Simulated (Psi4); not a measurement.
# C5H10 (3-methyl-1-butene): wB97X-V/def2-SVP

What is the vertical singlet–triplet gap of C5H10 (3-methyl-1-butene) at wB97X-V/def2-SVP? 

Program for the calculation: Psi4 1.11.

## Step 1: The structure to begin with

C5H10 has 15 atoms, charge 0, and is taken as a singlet. SMILES: `C=CC(C)C`. The shape is that of a PBE0-D4/def2-TZVP optimisation.

Bond lengths: C1–C2 1.326 Å, C2–C3 1.499 Å, C3–C4 1.528 Å, C3–C5 1.518 Å, C1–H6 1.084 Å, C1–H7 1.084 Å, C2–H8 1.089 Å, C3–H9 1.100 Å, C4–H10 1.093 Å, C4–H11 1.093 Å, C4–H12 1.094 Å, C5–H13 1.092 Å, C5–H14 1.094 Å, C5–H15 1.092 Å. Some angles: C1–C2–C3 127.0°, C2–C3–C4 109.9°, C2–C3–C5 113.9°, C4–C3–C5 111.1°, C1–C2–H8 118.4°, C3–C2–H8 114.6°, C2–C1–H6 121.1°, C2–C1–H7 122.2°, C2–C3–H9 106.5°, C4–C3–H9 107.0°.

## Step 2: The energy at wB97X-V/def2-SVP

File calc.in:

```
memory 1600 MB

molecule geom {
  0 1
  C     -3.11918194     1.15556753     2.13784716
  C     -1.04010526    -0.24131803     2.08380100
  C      1.08054540    -0.06746322     0.21467289
  C      1.49212775    -2.63333335    -1.04407368
  C      0.73963881     2.00235380    -1.74270543
  H     -4.55291715     0.86114819     3.57025957
  H     -3.47482840     2.63938048     0.77006340
  H     -0.80672408    -1.70547783     3.51205600
  H      2.79717261     0.35753618     1.30655664
  H      1.78427941    -4.12224857     0.35678029
  H      3.14393735    -2.59024760    -2.28278916
  H     -0.15212295    -3.15149626    -2.18338956
  H      0.52987921     3.85768691    -0.86284895
  H     -0.93390265     1.65388830    -2.90488700
  H      2.37255115     2.07813182    -3.00296378
  units au
  symmetry c1
}

set basis def2-SVP
set puream true
set e_convergence 1e-09
set d_convergence 1e-08
set scf_type pk
set dft_radial_points 99
set dft_spherical_points 590

E = energy("wb97x-v")
print_variables()
```

Started as:

```sh
psi4 calc.in calc.out -n 1
```

calc.out:

```text
Psi4 1.11 release

   => Loading Basis Set <=

    Name: DEF2-SVP
    Role: ORBITAL
    Keyword: BASIS

         ---------------------------------------------------------
                                   SCF
                              RKS Reference
                        1 Threads,   1525 MiB Core
         ---------------------------------------------------------

  ==> Geometry <==

    Molecular point group: c1
    Full point group: C1

    Geometry (in Bohr), charge = 0, multiplicity = 1:

[... 91 lines left out ...]
    Weights Tolerance      =       1.00E-15
[... 57 lines left out ...]
   @RKS iter   3:  -196.33197543392288   -8.79684e-02   2.95850e-04 DIIS/ADIIS
[... 4 lines left out ...]
   @RKS iter   8:  -196.33293979072917   -9.14976e-08   6.26769e-07 DIIS
[... 4 lines left out ...]
  Energy and wave function converged.
[... 40 lines left out ...]
    Two-Electron Energy =                 260.5491518124899812
[... 18 lines left out ...]
 Dipole X            :         -0.8803038            1.0199248            0.1396211
[... 26 lines left out ...]
  "SCF TOTAL ENERGY"            =>    -196.332939797510
[... 5 lines left out ...]
  Array Variable Map:
  ----------------------------------------------------------------------------
  "CURRENT DIPOLE"              =>       0.139621062681 ... -0.044905538285 1 by 3
  "SCF DIPOLE"                  =>       0.139621062681 ... -0.044905538285 1 by 3
  "SCF TOTAL ENERGIES"          =>    -195.661617841046 ... -196.332939797510 1 by 13

    Psi4 run time: 0:10:44.11
```

Wall time 11 min (1 thread of AMD EPYC 7R43 (Zen 3), shared host); peak memory 1 GiB.

## Step 3: The triplet at the same level

File c5h10.xyz:

```xyz
15
C5H10
C     -1.650600     0.611500     1.131300
C     -0.550400    -0.127700     1.102700
C      0.571800    -0.035700     0.113600
C      0.789600    -1.393500    -0.552500
C      0.391400     1.059600    -0.922200
H     -2.409300     0.455700     1.889300
H     -1.838800     1.396700     0.407500
H     -0.426900    -0.902500     1.858500
H      1.480200     0.189200     0.691400
H      0.944200    -2.181400     0.188800
H      1.663700    -1.370700    -1.208000
H     -0.080500    -1.667700    -1.155400
H      0.280400     2.041400    -0.456600
H     -0.494200     0.875200    -1.537200
H      1.255500     1.099700    -1.589100
```

File c5h10.py:

```python
import psi4

psi4.set_memory(1600000000)
psi4.set_num_threads(1)
psi4.set_output_file('output.dat', False)

with open('c5h10.xyz') as f:
    atoms = ''.join(f.readlines()[2:])
m = psi4.geometry('0 3\n' + atoms + 'symmetry c1')

options = {'reference': 'uks', 'puream': True, 'e_convergence': 1e-09, 'd_convergence': 1e-08, 'scf_type': 'pk', 'dft_radial_points': 99, 'dft_spherical_points': 590, 'maxiter': 100}
psi4.set_options(options)

E, wfn = psi4.energy("wb97x-v/def2-SVP", molecule=m, return_wfn=True)
print(f'wb97x-v/def2-SVP energy: {E:.10f} Eh')
for k, v in sorted(psi4.core.scalar_variables().items()):
    print(f'{k:45s} {v:18.10f}')
```

Started as:

```sh
python c5h10.py
```

output.dat:

```text
Psi4 1.11 release

   => Loading Basis Set <=

    Name: DEF2-SVP
    Role: ORBITAL
    Keyword: BASIS

         ---------------------------------------------------------
                                   SCF
                              UKS Reference
                        1 Threads,   1525 MiB Core
         ---------------------------------------------------------

  ==> Geometry <==

    Molecular point group: c1
    Full point group: C1

    Geometry (in Angstrom), charge = 0, multiplicity = 3:

[... 147 lines left out ...]
   @UKS iter   1:  -195.89197409446854   -2.30356e-01   5.27868e-03 DIIS/ADIIS
[... 4 lines left out ...]
   @UKS iter   6:  -196.16050760736147   -3.22127e-04   3.25978e-05 DIIS
[... 4 lines left out ...]
   @UKS iter  11:  -196.16055746950173   -5.72395e-08   4.49773e-07 DIIS
[... 4 lines left out ...]
   @UKS iter  16:  -196.16055748159306   -1.72236e-11   8.38515e-09 DIIS
[... 12 lines left out ...]
   @S   Expected:                1.000000000E+00
[... 53 lines left out ...]
    One-Electron Energy =                -613.6134835266783512
[... 4 lines left out ...]
    Total Energy =                       -196.1605574815930879
[... 1 line left out ...]
  UHF NO Occupations:
  HONO-2 :   19  A 1.9988680
  HONO-1 :   20  A 1.0000000
  HONO-0 :   21  A 1.0000000
  LUNO+0 :   22  A 0.0011320
  LUNO+1 :   23  A 0.0008008
  LUNO+2 :   24  A 0.0003178
  LUNO+3 :   25  A 0.0002517

Computation Completed

Properties will be evaluated at   0.000000,   0.000000,   0.000000 [a0]

Properties computed using the SCF density matrix

 Multipole Moments:

 ------------------------------------------------------------------------------------
     Multipole            Electronic (a.u.)      Nuclear  (a.u.)        Total (a.u.)
 ------------------------------------------------------------------------------------

 L = 1.  Multiply by 2.5417464519 to convert [e a0] to [Debye]
 Dipole X            :         -0.9375095            1.0199248            0.0824154
 Dipole Y            :          0.2304687           -0.2350153           -0.0045466
 Dipole Z            :          2.0977412           -2.1323147           -0.0345736
 Magnitude           :                                                    0.0894891

 ------------------------------------------------------------------------------------

	total time  =        885 seconds =      14.75 minutes
```

On the terminal:

```text
wb97x-v/def2-SVP energy: -196.1605574816 Eh
CURRENT ENERGY                                   -196.1605574816
CURRENT REFERENCE ENERGY                         -196.1605574816
DD SOLVATION ENERGY                                 0.0000000000
DFT FUNCTIONAL TOTAL ENERGY                      -196.1605574816
DFT TOTAL ENERGY                                 -196.1605574816
DFT VV10 ENERGY                                     0.1539605779
DFT XC ENERGY                                     -20.8650841679
GRID ELECTRONS ALPHA                               21.0000016309
GRID ELECTRONS BETA                                19.0000033753
GRID ELECTRONS TOTAL                               40.0000050062
NUCLEAR REPULSION ENERGY                          177.6326771602
ONE-ELECTRON ENERGY                              -613.6134835267
PCM POLARIZATION ENERGY                             0.0000000000
PE ENERGY                                           0.0000000000
SCF ITERATION ENERGY                             -196.1605574816
SCF ITERATIONS                                     16.0000000000
SCF TOTAL ENERGY                                 -196.1605574816
TWO-ELECTRON ENERGY                               260.5313724749
XC GRID RADIAL POINTS                              99.0000000000
XC GRID SPHERICAL POINTS                          590.0000000000
XC GRID TOTAL POINTS                           815003.0000000000
```

It took 15 min on 1 thread of AMD EPYC 7R43 (Zen 3), shared host; peak memory 0.99 GiB.

## Step 4: Outcome

At wB97X-V/def2-SVP:

```
                                        quantity          value
                           singlet: total energy  -196.33294 Eh
                          singlet: dipole moment         0.39 D
                            singlet: HOMO energy       -9.68 eV
                            singlet: LUMO energy        2.97 eV
                          singlet: HOMO–LUMO gap       12.64 eV
                           triplet: total energy  -196.16056 Eh
                          triplet: dipole moment         0.23 D
     triplet: HOMO energy (highest over α and β)       -5.03 eV
      triplet: LUMO energy (lowest over α and β)       -1.62 eV
                                   triplet: ⟨S²⟩          2.006
vertical energy of the triplet above the singlet       4.691 eV
```

In words: At this shape the triplet lies 4.69 eV (453 kJ/mol) above the singlet.
